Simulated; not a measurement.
Relative stability

Two relaxed structures of C$_{3}$H$_{6}$N (charge +1), closed shell (PBE0-D4/def2-TZVP; forces vanish, vibrations not checked).

A:

C1  (-1.691, 1.084, 0.185)
N2  (-0.597, 0.605, -0.152)
C3  (0.504, 0.121, -0.488)
C4  (1.138, -1.035, 0.174)
H5  (-2.608, 0.709, -0.268)
H6  (-1.727, 1.878, 0.930)
H7  (1.003, 0.607, -1.329)
H8  (1.307, -1.813, -0.578)
H9  (2.127, -0.729, 0.529)
H10  (0.543, -1.426, 0.996)
(Å)

B:

```
10
angstrom
C -1.7143 1.0913 0.1957
N 0.5148 0.1104 -0.4868
C -0.5848 0.5992 -0.1548
C 1.1665 -1.0427 0.1600
H -2.6353 0.7236 -0.2502
H -1.7606 1.8847 0.9379
H 1.0117 0.5372 -1.2696
H 1.3015 -1.8233 -0.5883
H 2.1345 -0.7189 0.5416
H 0.5329 -1.3937 0.9702
```

Basis: def2-TZVPP; cores frozen in the correlated methods. B3LYP uses VWN-RPA correlation.

Question: Which structure is lower at CCSD(T), and by how much? (Judge from chemistry; the value comes from the calculation.)

Answer: Computed: A, by 0.369 eV (electronic energy, against the other). By their contacts, A is C₃H₆N ([CH2][N][CH][CH3]), total charge +1 and B is C₃H₆N ([CH2][C][NH][CH3]), total charge +1.

All methods give the same order:

```csv
method,E(B) − E(A) (eV)
PBE-D4,0.418
r2SCAN-D4,0.403
PBE0-D4,0.388
B3LYP-D4,0.392
wB97M-V,0.333
HF,0.371
MP2,0.358
CCSD,0.355
CCSD(T),0.369
```

T1 diagnostic: at most 0.017.

Labels in which every atom is bracketed show which atoms are joined, not bond orders.

For scale, one of the runs: CCSD(T)/def2-TZVPP, 208 basis functions, launched by `dft run in.yaml --threads 2 --pin off --events-out ev --progress --plain --max-ram 4352MiB`. Time: 44 s of wall clock on 2 CPU threads of an Intel Xeon Platinum 8488C; the host was shared. Peak host memory: 3 GiB.
